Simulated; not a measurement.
Consider the substitution at a C–C bond: `C=C(C)C(C)=O` + NH₃ → `C=C(C)C(N)=O` + CH₄.

Program: an electronic-structure code. Geometries: PBE0-D4/def2-TZVP. ΔE: electronic, gas phase. CCSD(T)/CBS is the MP2 limit (def2-TZVPP, def2-QZVPP) plus CCSD(T) − MP2 in def2-TZVPP, frozen cores. This one scheme is used for every species. One conformer a species, not always the lowest.

`C=C(C)C(C)=O`:

Z-matrix (Å, degrees):
```
C
C 1 1.492
H 1 1.092 2 110.6
H 1 1.090 2 111.1 3 -121.4
H 1 1.092 2 110.6 3 117.2
C 2 1.493 1 115.6 3 -58.7
C 2 1.333 1 123.3 3 121.3
C 6 1.507 2 119.7 1 180.0
O 6 1.211 2 119.6 1 -0.0
H 7 1.083 2 122.2 1 180.0
H 7 1.085 2 121.2 1 0.0
H 8 1.093 6 111.0 2 59.8
H 8 1.088 6 108.6 2 -179.9
H 8 1.092 6 111.0 2 -59.6
```

NH₃:

Cartesian coordinates in Å:
```
N 0.117 0.149 -0.209
H 0.302 0.562 0.697
H -0.889 0.087 -0.307
H 0.471 -0.799 -0.182
```

`C=C(C)C(N)=O`:

Z-matrix (Å, degrees):
```
C
C 1 1.491
H 1 1.094 2 110.9
H 1 1.090 2 111.2 3 -121.3
H 1 1.092 2 109.8 3 117.3
C 2 1.500 1 114.7 3 -63.2
C 2 1.330 1 123.8 3 120.8
N 6 1.358 2 116.3 1 152.3
O 6 1.215 2 121.3 1 -28.6
H 7 1.084 2 122.1 1 176.1
H 7 1.084 2 121.0 1 -1.4
H 8 1.005 6 117.3 2 -176.3
H 8 1.003 6 120.9 2 -16.0
```

CH₄:

Z-matrix (Å, degrees):
```
C
H 1 1.090
H 1 1.090 2 109.5
H 1 1.090 2 109.5 3 -120.0
H 1 1.090 2 109.5 3 120.0
```

```csv
species,HF/def2-QZVPP energy (Eh)
`C=C(C)C(C)=O`,-268.96335
NH₃,-56.22439
`C=C(C)C(N)=O`,-284.98981
CH₄,-40.21664
```

Problem. Work out ΔE.

Solution. ΔE = (-284.98981) + (-40.21664) − (-268.96335) − (-56.22439) = -0.01871 Eh = -49.1 kJ/mol. CCSD(T)/CBS gives -40.1 kJ/mol.

Largest T1 diagnostic among the species: 0.014.

In def2-TZVPP, CCSD(T) changes the Hartree–Fock value by +8.0 kJ/mol (the triples alone add −0.2 kJ/mol) and MP2 changes it by +5.4 kJ/mol.

Wall times of runs on species here (4 to 14 atoms): PBE0-D4/def2-TZVPP single point (4 runs), 0.25 to 3.9 s each; PBE0-D4/def2-TZVP vibrational analysis (3 runs), 1.7 s to 3.6 min each; PBE0-D4/def2-TZVP relaxation (4 runs), 0.85 to 57 s each; CCSD(T)/def2-TZVPP single point (4 runs), 0.55 s to 19 min each. They ran on 2 to 4 threads of AMD EPYC 7R13 or Arm Neoverse V1 (where recorded). Some hosts were shared, so the times are rough. The program was a development build.
